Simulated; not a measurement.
The cluster C5. The state is a singlet with charge 0. Geometry PBE-D4/def2-SVP, that of the charge +1 doublet.

Cartesian coordinates in Å:
```
C -0.001 0.000 -0.001
C -0.434 -2.402 0.855
C -0.219 -1.208 0.430
C 0.218 1.209 -0.430
C 0.434 2.402 -0.854
```

The structure comes from a short search, and lower isomers may exist.

(1) Estimate the orbital energies around the gap (eV) with PBE-D4/def2-TZVP, r2SCAN-D4/def2-TZVP, PBE0-D4/def2-TZVP.

## Answers

(1) 
```json
{"orbital": "HOMO−5", "PBE-D4/def2-TZVP": "-10.83", "r2SCAN-D4/def2-TZVP": "-11.14", "PBE0-D4/def2-TZVP": "-12.17"}
{"orbital": "HOMO−4", "PBE-D4/def2-TZVP": "-10.83", "r2SCAN-D4/def2-TZVP": "-11.14", "PBE0-D4/def2-TZVP": "-12.17"}
{"orbital": "HOMO−3", "PBE-D4/def2-TZVP": "-8.50", "r2SCAN-D4/def2-TZVP": "-8.67", "PBE0-D4/def2-TZVP": "-9.66"}
{"orbital": "HOMO−2", "PBE-D4/def2-TZVP": "-8.50", "r2SCAN-D4/def2-TZVP": "-8.67", "PBE0-D4/def2-TZVP": "-9.56"}
{"orbital": "HOMO−1", "PBE-D4/def2-TZVP": "-7.97", "r2SCAN-D4/def2-TZVP": "-8.41", "PBE0-D4/def2-TZVP": "-9.37"}
{"orbital": "HOMO", "PBE-D4/def2-TZVP": "-7.88", "r2SCAN-D4/def2-TZVP": "-8.30", "PBE0-D4/def2-TZVP": "-9.37"}
{"orbital": "LUMO", "PBE-D4/def2-TZVP": "-5.70", "r2SCAN-D4/def2-TZVP": "-5.64", "PBE0-D4/def2-TZVP": "-4.95"}
{"orbital": "LUMO+1", "PBE-D4/def2-TZVP": "-5.70", "r2SCAN-D4/def2-TZVP": "-5.64", "PBE0-D4/def2-TZVP": "-4.95"}
{"orbital": "LUMO+2", "PBE-D4/def2-TZVP": "-1.48", "r2SCAN-D4/def2-TZVP": "-1.17", "PBE0-D4/def2-TZVP": "-0.27"}
{"orbital": "LUMO+3", "PBE-D4/def2-TZVP": "-1.48", "r2SCAN-D4/def2-TZVP": "-1.17", "PBE0-D4/def2-TZVP": "-0.27"}
{"orbital": "LUMO+4", "PBE-D4/def2-TZVP": "1.10", "r2SCAN-D4/def2-TZVP": "1.90", "PBE0-D4/def2-TZVP": "1.87"}
{"orbital": "LUMO+5", "PBE-D4/def2-TZVP": "1.69", "r2SCAN-D4/def2-TZVP": "2.53", "PBE0-D4/def2-TZVP": "2.35"}
```

Wall-clock times with 5 atoms in the input: PBE-D4/def2-TZVP single point, 0.65 s; PBE0-D4/def2-TZVP single point, 0.9 s; r2SCAN-D4/def2-TZVP single point, 1.3 s. They ran on 4 threads of Arm Neoverse V2. Launch command: `dft run in.yaml --threads 4 --pin off --events-out ev --progress --plain --max-ram 3916MiB`. The times give a sense of scale, and aren't a controlled comparison. The hosts were shared, so the times are rough. The program was a development build.
